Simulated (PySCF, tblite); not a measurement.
# CH3O+: changes of charge

Aim: compute the changes of charge of CH3O+ (`C=[OH+]`).

Computed with tblite 0.8.0 and PySCF 2.14.0 and routines of our own; the level stands in each step. Atoms count from 0.

## 1. The system as given

5 atoms, charge 1, multiplicity 1; geometry from: start built from the parent or by distance geometry.

## 2. Optimising the geometry with GFN2-xTB

The job: settings as JSON, then the geometry in Å.

```
{"job": {"kind": "relax", "xc": "GFN2-xTB", "basis": "xTB"}, "charge": 1, "multiplicity": 1}
C     -0.394400    -0.062300     0.000600
O      0.740200    -0.436200    -0.012900
H     -1.230900    -0.752300     0.043200
H     -0.560700     1.039200    -0.054700
H      1.463100     0.217400    -0.010600
```

Launch:

```
> OMP_NUM_THREADS=1 python redox_run.py task.json out
```

This one command runs all jobs of the session in turn.

Log:

```text
step      E/eV     max force
  0    -195.54592    2.586
  1    -195.57865    2.375
  2    -195.62158    0.592
  3    -195.63102    0.442
  4    -195.64808    0.655
  5    -195.65789    0.508
  6    -195.66222    0.208
  7    -195.66408    0.149
  8    -195.66486    0.096
  9    -195.66527    0.072
 10    -195.66539    0.029
 11    -195.66542    0.022
 12    -195.66544    0.017
 13    -195.66546    0.011
 14    -195.66546    0.006
```

The steps of the relaxation:

| step | energy from step 0 (eV) | largest force (eV/Å) |
| --- | --- | --- |
| 0 | 0.0000 | 2.5859 |
| 1 | -0.0327 | 2.3752 |
| 2 | -0.0757 | 0.5925 |
| 3 | -0.0851 | 0.4418 |
| 4 | -0.1022 | 0.6554 |
| 5 | -0.1120 | 0.5083 |
| 6 | -0.1163 | 0.2083 |
| 7 | -0.1182 | 0.1486 |
| 8 | -0.1189 | 0.0961 |
| 9 | -0.1193 | 0.0715 |
| 10 | -0.1195 | 0.0288 |
| 11 | -0.1195 | 0.0224 |
| 12 | -0.1195 | 0.0171 |
| 13 | -0.1195 | 0.0114 |
| 14 | -0.1195 | 0.0058 |

Distances of close pairs at the start and the end, largest changes first:

| bond | before (Å) | after (Å) | change (Å) |
| --- | --- | --- | --- |
| C0–O1 | 1.195 | 1.222 | +0.027 |
| O1–H4 | 0.975 | 0.993 | +0.019 |
| C0–H3 | 1.115 | 1.099 | -0.017 |
| C0–H2 | 1.085 | 1.100 | +0.015 |

The next job starts from the end point, and lists it.

## 3. Infrared spectrum with GFN2-xTB

The job: settings as JSON, then the geometry in Å.

```
{"job": {"kind": "ir", "xc": "GFN2-xTB", "basis": "xTB"}, "charge": 1, "multiplicity": 1}
C     -0.393176    -0.012785    -0.003688
O      0.749825    -0.444606     0.008108
H     -1.208535    -0.750554     0.034223
H     -0.665749     1.050529    -0.048596
H      1.534879     0.163121    -0.024416
```

Log:

```text
mode    cm-1     km/mol
  1    1011.1    119.83
  2    1012.6    109.98
  3    1084.6    106.43
  4    1199.6    102.35
  5    1348.3     48.08
  6    1665.0     84.47
  7    2902.2     40.56
  8    2926.1     34.37
  9    3086.6    199.47
ZPE 97.113  H(298)-E 107.358  G(298)-E 39.348 kJ/mol  S 228.10 J/(mol K)
```

Which atoms move in the most intense modes:

| cm⁻¹ | km/mol | atoms |
| --- | --- | --- |
| 1011 | 119.8 | H4 50 %, H2 25 %, H3 20 % |
| 1013 | 110.0 | H4 56 %, H3 26 % |
| 1085 | 106.4 | H2 48 %, H3 22 %, C0 20 % |
| 1200 | 102.3 | H4 38 %, H2 19 %, C0 17 %, O1 14 % |
| 1348 | 48.1 | H3 52 %, H2 42 % |
| 1665 | 84.5 | C0 55 %, O1 39 % |
| 2902 | 40.6 | H2 68 %, H3 27 % |
| 3087 | 199.5 | H4 94 % |

## 4. Optimising the geometry at PBE0-D3(BJ)/def2-SVP

The job: settings as JSON, then the geometry in Å.

```
{"job": {"xc": "PBE0", "basis": "def2-SVP", "d3": "d3bj", "grid": 1, "kind": "geom"}, "charge": 1, "multiplicity": 1}
C     -0.393176    -0.012785    -0.003688
O      0.749825    -0.444606     0.008108
H     -1.208535    -0.750554     0.034223
H     -0.665749     1.050529    -0.048596
H      1.534879     0.163121    -0.024416
```

Log:

```text
step   0  E = -114.56872537  max force = 0.027721
step   1  E = -114.57011834  max force = 0.003732
step   2  E = -114.57016594  max force = 0.000492
step   3  E = -114.57016593  max force = 0.000128
optimisation converged
```

It took 1.6 s on 1 thread of Arm Neoverse V1, shared host.

Relaxation path:

| step | energy from step 0 (eV) | largest force component (eV/Å) |
| --- | --- | --- |
| 0 | 0.0000 | 1.4255 |
| 1 | -0.0379 | 0.1919 |
| 2 | -0.0392 | 0.0253 |
| 3 | -0.0392 | 0.0066 |

Close pairs (by a distance rule), those that changed most:

| bond | before (Å) | after (Å) | change (Å) |
| --- | --- | --- | --- |
| C0–O1 | 1.222 | 1.240 | +0.018 |
| O1–H4 | 0.993 | 0.985 | -0.009 |
| C0–H3 | 1.099 | 1.104 | +0.005 |
| C0–H2 | 1.100 | 1.102 | +0.002 |

The end geometry stands in the next job.

| at the end point | value |
| --- | --- |
| point group (found at 0.08 Å tolerance) | Cs |
| rotational constants (GHz, main isotopes) | 196.9, 34.634, 29.453 |

## 5. Harmonic vibrations (CH₃O+): PBE0-D3(BJ)/def2-SVP

The job: settings as JSON, then the geometry in Å.

```
{"job": {"xc": "PBE0", "basis": "def2-SVP", "d3": "d3bj", "grid": 2, "kind": "hessian"}, "charge": 1, "multiplicity": 1}
C     -0.400079    -0.033791    -0.004990
O      0.770904    -0.440133     0.011790
H     -1.181919    -0.809451     0.030138
H     -0.646288     1.041192    -0.052843
H      1.474809     0.247698    -0.019356
```

Log:

```text
coarse grid: 4032 points
cycle   1  E = -114.5016439835  dE =  5.335e-01  |g| = 4.639e-01  |ddm| = 2.046e+00
cycle   2  E = -114.4182295028  dE =  8.341e-02  |g| = 8.183e-01  |ddm| = 7.692e-01
cycle   3  E = -114.5483220446  dE = -1.301e-01  |g| = 7.737e-02  |ddm| = 5.062e-01
cycle   4  E = -114.5494525472  dE = -1.131e-03  |g| = 1.671e-02  |ddm| = 5.803e-02
cycle   5  E = -114.5495125039  dE = -5.996e-05  |g| = 3.581e-03  |ddm| = 1.629e-02
cycle   6  E = -114.5495154575  dE = -2.954e-06  |g| = 3.075e-04  |ddm| = 3.076e-03
final grid: 38536 points
cycle   7  E = -114.5701804381  dE = -2.542e-06  |g| = 7.301e-03  |ddm| = 1.136e-02
cycle   8  E = -114.5701585888  dE =  2.185e-05  |g| = 1.293e-02  |ddm| = 1.180e-02
cycle   9  E = -114.5701908934  dE = -3.230e-05  |g| = 5.138e-04  |ddm| = 7.519e-03
cycle  10  E = -114.5701909533  dE = -5.985e-08  |g| = 5.726e-05  |ddm| = 4.393e-04
cycle  11  E = -114.5701909540  dE = -7.019e-10  |g| = 8.019e-06  |ddm| = 4.631e-05
cycle  12  E = -114.5701909540  dE = -1.270e-11  |g| = 1.146e-06  |ddm| = 6.272e-06
converged SCF energy = -114.5701909540

mode    cm-1
  1    1031.6
  2    1094.9
  3    1234.7
  4    1355.2
  5    1473.1
  6    1724.1
  7    3106.6
  8    3259.7
  9    3623.6
ZPE 107.087  H(298)-E 117.237  G(298)-E 49.253 kJ/mol  S 228.02 J/(mol K)
```

It took 5.7 s on 1 thread of Arm Neoverse V1, shared host; peak memory 0.54 GiB.

Zero-point energy 107.09 kJ/mol (xTB gave 97.11).

## 6. Single point (CH3O+): PBE0-D3(BJ)/ma-def2-TZVP

Geometry: PBE0-D3(BJ)/def2-SVP.

The job: settings as JSON, then the geometry in Å.

```
{"job": {"kind": "sp", "xc": "PBE0", "basis": "ma-def2-TZVP", "d3": "d3bj", "grid": 2}, "charge": 1, "multiplicity": 1}
C     -0.400079    -0.033791    -0.004990
O      0.770904    -0.440133     0.011790
H     -1.181919    -0.809451     0.030138
H     -0.646288     1.041192    -0.052843
H      1.474809     0.247698    -0.019356
```

Log:

```text
coarse grid: 4032 points
cycle   1  E = -114.6604342374  dE =  5.447e-01  |g| = 4.710e-01  |ddm| = 1.408e+00
cycle   2  E = -114.5782222305  dE =  8.221e-02  |g| = 8.373e-01  |ddm| = 5.854e-01
cycle   3  E = -114.7058325469  dE = -1.276e-01  |g| = 7.958e-02  |ddm| = 3.811e-01
cycle   4  E = -114.7069586957  dE = -1.126e-03  |g| = 1.864e-02  |ddm| = 4.368e-02
cycle   5  E = -114.7070221573  dE = -6.346e-05  |g| = 4.391e-03  |ddm| = 1.192e-02
cycle   6  E = -114.7070263006  dE = -4.143e-06  |g| = 5.451e-04  |ddm| = 2.631e-03
final grid: 38536 points
cycle   7  E = -114.7034509351  dE = -1.450e-05  |g| = 7.189e-03  |ddm| = 1.678e-02
cycle   8  E = -114.7034317053  dE =  1.923e-05  |g| = 1.257e-02  |ddm| = 8.056e-03
cycle   9  E = -114.7034601487  dE = -2.844e-05  |g| = 7.159e-04  |ddm| = 5.418e-03
cycle  10  E = -114.7034602427  dE = -9.397e-08  |g| = 1.263e-04  |ddm| = 3.980e-04
cycle  11  E = -114.7034602460  dE = -3.304e-09  |g| = 1.619e-05  |ddm| = 6.769e-05
converged SCF energy = -114.7034602460
```

It took 0.76 s on 1 thread of Arm Neoverse V1, shared host.

## 7. Single point (CH3O radical): PBE0-D3(BJ)/ma-def2-TZVP

Geometry: PBE0-D3(BJ)/def2-SVP, that of another charge or spin state.

The job: settings as JSON, then the geometry in Å.

```
{"job": {"kind": "sp", "xc": "PBE0", "basis": "ma-def2-TZVP", "d3": "d3bj", "grid": 2}, "charge": 0, "multiplicity": 2}
C     -0.400079    -0.033791    -0.004990
O      0.770904    -0.440133     0.011790
H     -1.181919    -0.809451     0.030138
H     -0.646288     1.041192    -0.052843
H      1.474809     0.247698    -0.019356
```

Log:

```text
final grid: 38536 points
cycle   1  E = -114.9034034634  dE =  1.000e-02  |g| = 3.656e-01  |ddm| = 6.201e-01
cycle   2  E = -114.8889330446  dE =  1.447e-02  |g| = 4.317e-01  |ddm| = 6.043e-01
cycle   3  E = -114.9664232089  dE = -7.749e-02  |g| = 3.360e-02  |ddm| = 2.746e-01
cycle   4  E = -114.9668457637  dE = -4.226e-04  |g| = 1.541e-02  |ddm| = 2.153e-02
cycle   5  E = -114.9669345578  dE = -8.879e-05  |g| = 1.554e-03  |ddm| = 9.781e-03
cycle   6  E = -114.9669390940  dE = -4.536e-06  |g| = 5.624e-04  |ddm| = 4.235e-03
cycle   7  E = -114.9669395740  dE = -4.800e-07  |g| = 1.648e-04  |ddm| = 1.281e-03
cycle   8  E = -114.9669396009  dE = -2.689e-08  |g| = 3.794e-05  |ddm| = 2.579e-04
cycle   9  E = -114.9669396022  dE = -1.372e-09  |g| = 1.267e-05  |ddm| = 6.859e-05
converged SCF energy = -114.9669396022
```

Wall time 1.5 s (1 thread of Arm Neoverse V1, shared host).

## 8. Optimising the geometry with GFN2-xTB

This step treats CH3O radical, labelled `[CH2]O` (the label fixes atoms and charge, not where charge and spin sit).

The job: settings as JSON, then the geometry in Å.

```
{"job": {"kind": "relax", "xc": "GFN2-xTB", "basis": "xTB"}, "charge": 0, "multiplicity": 2}
C     -0.383800    -0.039900    -0.010300
O      0.760200    -0.431500    -0.011200
H     -1.164500    -0.817100     0.033300
H     -0.648800     1.055800    -0.073400
H      1.471600     0.243900    -0.008000
```

Log:

```text
step      E/eV     max force
  0    -207.05391   10.904
  1    -207.32346    5.458
  2    -207.71846    2.582
  3    -207.78254    1.321
  4    -207.80298    0.303
  5    -207.80608    0.228
  6    -207.81043    0.150
  7    -207.81122    0.109
  8    -207.81187    0.044
  9    -207.81197    0.043
 10    -207.81213    0.041
 11    -207.81223    0.032
 12    -207.81230    0.030
 13    -207.81238    0.032
 14    -207.81251    0.053
 15    -207.81273    0.072
 16    -207.81300    0.071
 17    -207.81325    0.080
 18    -207.81360    0.095
 19    -207.81421    0.135
 20    -207.81501    0.156
 21    -207.81585    0.120
 22    -207.81631    0.048
 23    -207.81640    0.043
 24    -207.81655    0.042
 25    -207.81663    0.040
 26    -207.81701    0.061
 27    -207.81731    0.071
 28    -207.81753    0.040
 29    -207.81757    0.008
```

Along the way:

| step | energy from step 0 (eV) | largest force (eV/Å) |
| --- | --- | --- |
| 0 | 0.0000 | 10.9044 |
| 1 | -0.2696 | 5.4583 |
| 2 | -0.6645 | 2.5823 |
| 3 | -0.7286 | 1.3211 |
| 4 | -0.7491 | 0.3030 |
| 5 | -0.7522 | 0.2277 |
| 6 | -0.7565 | 0.1504 |
| 7 | -0.7573 | 0.1093 |
| 8 | -0.7580 | 0.0443 |
| 9 | -0.7581 | 0.0434 |
| 10 | -0.7582 | 0.0411 |
| 11 | -0.7583 | 0.0317 |
| 12 | -0.7584 | 0.0296 |
| 13 | -0.7585 | 0.0317 |
| 14 | -0.7586 | 0.0530 |
| 15 | -0.7588 | 0.0722 |
| 16 | -0.7591 | 0.0706 |
| 17 | -0.7593 | 0.0798 |
| 18 | -0.7597 | 0.0954 |
| 19 | -0.7603 | 0.1353 |
| 20 | -0.7611 | 0.1561 |
| 21 | -0.7619 | 0.1204 |
| 22 | -0.7624 | 0.0482 |
| 23 | -0.7625 | 0.0433 |
| 24 | -0.7626 | 0.0418 |
| 25 | -0.7627 | 0.0395 |
| 26 | -0.7631 | 0.0612 |
| 27 | -0.7634 | 0.0707 |
| 28 | -0.7636 | 0.0402 |
| 29 | -0.7637 | 0.0079 |

Distances of close pairs at the start and the end, largest changes first:

| bond | before (Å) | after (Å) | change (Å) |
| --- | --- | --- | --- |
| C0–O1 | 1.209 | 1.365 | +0.156 |
| C0–H3 | 1.129 | 1.074 | -0.055 |
| C0–H2 | 1.102 | 1.070 | -0.032 |
| O1–H4 | 0.981 | 0.963 | -0.018 |

The next job starts from the end point, and lists it.

## 9. Vibrational analysis with GFN2-xTB

The job: settings as JSON, then the geometry in Å.

```
{"job": {"kind": "ir", "xc": "GFN2-xTB", "basis": "xTB"}, "charge": 0, "multiplicity": 2}
C     -0.434321    -0.016489     0.091034
O      0.845536    -0.473621    -0.036504
H     -1.181211    -0.777210    -0.005626
H     -0.658846     1.014575    -0.108033
H      1.463513     0.263965    -0.010503
```

Log:

```text
mode    cm-1     km/mol
  1     386.8     17.31
  2     490.4    170.11
  3     993.5     38.85
  4    1242.8     10.32
  5    1253.9    124.37
  6    1384.3     26.19
  7    3108.0     39.04
  8    3187.4     25.54
  9    3552.4     17.31
ZPE 93.306  H(298)-E 104.869  G(298)-E 32.768 kJ/mol  S 241.83 J/(mol K)
```

Which atoms move in the most intense modes:

| cm⁻¹ | km/mol | atoms |
| --- | --- | --- |
| 387 | 17.3 | H3 46 %, H4 32 %, C0 13 % |
| 490 | 170.1 | H2 52 %, H4 32 %, C0 10 % |
| 994 | 38.9 | H2 37 %, H4 30 %, H3 25 % |
| 1254 | 124.4 | O1 36 %, H3 24 %, C0 22 %, H4 17 % |
| 1384 | 26.2 | H3 39 %, H2 38 %, C0 20 % |
| 3108 | 39.0 | H3 83 %, H2 13 % |
| 3187 | 25.5 | H2 80 %, H3 10 % |
| 3552 | 17.3 | H4 94 % |

## 10. Relaxing the molecule at PBE0-D3(BJ)/def2-SVP

This step treats CH3O radical, labelled `[CH2]O` (the label fixes atoms and charge, not where charge and spin sit).

The job: settings as JSON, then the geometry in Å.

```
{"job": {"xc": "PBE0", "basis": "def2-SVP", "d3": "d3bj", "grid": 1, "kind": "geom"}, "charge": 0, "multiplicity": 2}
C     -0.434321    -0.016489     0.091034
O      0.845536    -0.473621    -0.036504
H     -1.181211    -0.777210    -0.005626
H     -0.658846     1.014575    -0.108033
H      1.463513     0.263965    -0.010503
```

Log:

```text
step   0  E = -114.84239047  max force = 0.022852
step   1  E = -114.83643528  max force = 0.023634
step   2  E = -114.84234946  max force = 0.008114
step   3  E = -114.84285206  max force = 0.004970
step   4  E = -114.84309242  max force = 0.003320
step   5  E = -114.84313360  max force = 0.000920
step   6  E = -114.84314490  max force = 0.000258
optimisation converged
```

It took 4.1 s on 1 thread of Arm Neoverse V1, shared host.

Relaxation path: (the energy doesn't fall at every step)

| step | energy from step 0 (eV) | largest force component (eV/Å) |
| --- | --- | --- |
| 0 | 0.0000 | 1.1751 |
| 1 | 0.1620 | 1.2153 |
| 2 | 0.0011 | 0.4172 |
| 3 | -0.0126 | 0.2556 |
| 4 | -0.0191 | 0.1707 |
| 5 | -0.0202 | 0.0473 |
| 6 | -0.0205 | 0.0133 |

Distances of close pairs at the start and the end, largest changes first:

| bond | before (Å) | after (Å) | change (Å) |
| --- | --- | --- | --- |
| C0–H3 | 1.074 | 1.096 | +0.022 |
| C0–H2 | 1.070 | 1.092 | +0.021 |
| C0–O1 | 1.365 | 1.353 | -0.012 |
| O1–H4 | 0.963 | 0.962 | -0.000 |

The end geometry stands in the next job.

| at the end point | value |
| --- | --- |
| point group (found at 0.08 Å tolerance) | C1 |
| rotational constants (GHz, main isotopes) | 190.9, 30.327, 26.458 |
| dipole moment (D) | 1.55 |
| ⟨S²⟩ | 0.754 |

## 11. Harmonic vibrations (CH3O radical, [CH2]O): PBE0-D3(BJ)/def2-SVP

The job: settings as JSON, then the geometry in Å.

```
{"job": {"xc": "PBE0", "basis": "def2-SVP", "d3": "d3bj", "grid": 2, "kind": "hessian"}, "charge": 0, "multiplicity": 2}
C     -0.385797    -0.012512     0.201915
O      0.788748    -0.497511    -0.261309
H     -1.196052    -0.744190     0.199912
H     -0.611150     1.052675     0.077405
H      1.437303     0.213110    -0.287256
```

Log:

```text
coarse grid: 4032 points
cycle   1  E = -114.7750329105  dE =  1.046e-01  |g| = 3.500e-01  |ddm| = 1.506e+00
cycle   2  E = -114.7325181902  dE =  4.251e-02  |g| = 4.892e-01  |ddm| = 5.536e-01
cycle   3  E = -114.8208037863  dE = -8.829e-02  |g| = 4.445e-02  |ddm| = 3.416e-01
cycle   4  E = -114.8216211693  dE = -8.174e-04  |g| = 1.324e-02  |ddm| = 4.261e-02
cycle   5  E = -114.8217225913  dE = -1.014e-04  |g| = 3.959e-03  |ddm| = 1.562e-02
cycle   6  E = -114.8217336661  dE = -1.107e-05  |g| = 8.477e-04  |ddm| = 5.001e-03
cycle   7  E = -114.8217346862  dE = -1.020e-06  |g| = 2.131e-04  |ddm| = 1.935e-03
final grid: 38536 points
cycle   8  E = -114.8431597868  dE = -9.023e-06  |g| = 3.612e-03  |ddm| = 7.938e-03
cycle   9  E = -114.8431544137  dE =  5.373e-06  |g| = 5.249e-03  |ddm| = 5.741e-03
cycle  10  E = -114.8431651283  dE = -1.071e-05  |g| = 3.255e-04  |ddm| = 3.337e-03
cycle  11  E = -114.8431651771  dE = -4.872e-08  |g| = 4.823e-05  |ddm| = 3.140e-04
cycle  12  E = -114.8431651788  dE = -1.755e-09  |g| = 1.285e-05  |ddm| = 8.045e-05
cycle  13  E = -114.8431651790  dE = -1.941e-10  |g| = 3.065e-06  |ddm| = 3.780e-05
cycle  14  E = -114.8431651790  dE = -1.415e-11  |g| = 6.246e-07  |ddm| = 1.058e-05
converged SCF energy = -114.8431651790

mode    cm-1
  1     437.8
  2     612.9
  3    1056.4
  4    1272.1
  5    1355.5
  6    1484.5
  7    3134.4
  8    3285.9
  9    3897.2
ZPE 98.912  H(298)-E 110.097  G(298)-E 38.585 kJ/mol  S 239.85 J/(mol K)
```

It took 11 s on 1 thread of Arm Neoverse V1, shared host; peak memory 0.61 GiB.

Zero-point energy 98.91 kJ/mol (xTB gave 93.31).

(Continued in part 2 of 3.)
